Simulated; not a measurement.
Input file for the program: R-RI-MP2/aug-cc-pVTZ on CH4 (SMILES C) with ghost functions, monomers drawn apart or pushed together. Files ending in .json are basis or fitting sets from the Basis Set Exchange.

Input:
```yaml
crystal:
  periodic: [false, false, false]
  atoms:
    - {symbol: C, position_ang: [0.10154463, -0.06870056, -0.20314418]}
    - {symbol: H, position_ang: [-0.57459387, -0.84581333, 0.15010535]}
    - {symbol: H, position_ang: [0.16497005, -0.10926554, -1.28954688]}
    - {symbol: H, position_ang: [-0.27483586, 0.90662026, 0.10205640]}
    - {symbol: H, position_ang: [1.09077818, -0.22655384, 0.22404995]}
basis:
  gaussian:
    orbitals: aug-cc-pVTZ
    fitting: {mean_field: def2-universal-JKFIT, correlation: aug-cc-pVTZ-RIFIT.json}
    ghost_atoms:
      - {symbol: Ge, position_ang: [-0.08122596, 0.05494754, 3.22166521]}
      - {symbol: H, position_ang: [0.53024349, 1.36481718, 2.70456664]}
      - {symbol: H, position_ang: [-0.17696156, 0.10597948, 4.75424441]}
      - {symbol: H, position_ang: [0.80727070, -1.12556428, 2.80474583]}
      - {symbol: H, position_ang: [-1.48574825, -0.12523432, 2.62849419]}
magnetization: {spin_polarized: false}
correlation: {method: mp2, electrons: outside_noble_gas}
scf: {lower_state_search: off}
```

The head of its log:

```
WARN dft: RAYON_NUM_THREADS=1 ignored (pool sized by the plan → 1); use --threads N
Functional definition: HF
these checks for a lower state are left out or cut short: stability, starts, cluster_reference, orbital_swaps, neighbouring_geometries, increment
integrals: 0.30 GiB planned
485 factors; integrals over basis functions are off by at most 1.1e0 eV
mean field: 0.49 GiB planned
mean field evaluation 1: about -1092.8180 eV, gradient 2.5e1 eV
mean field evaluation 2: about -1094.0511 eV, gradient 9.4e0 eV
mean field evaluation 4: about -1094.2677 eV, gradient 2.0e-1 eV
mean field evaluation 8: about -1094.2679 eV, gradient 1.2e-6 eV
mean field -1094.26787688 eV, -40.2136027541 hartree, gradient 1.2e-6 eV, S^2 0.000000; 0 other end points of the search recorded, 0 dependent functions left out
1 core orbitals not correlated
665 factors; their error is unknown
reference -1094.26787688 eV, -40.2136027541 hartree; 4, 4 occupied and 284, 284 virtual orbitals, 665 factors
```

Problem. Predict the final total energy.

Solution. -40.4146 hartree.
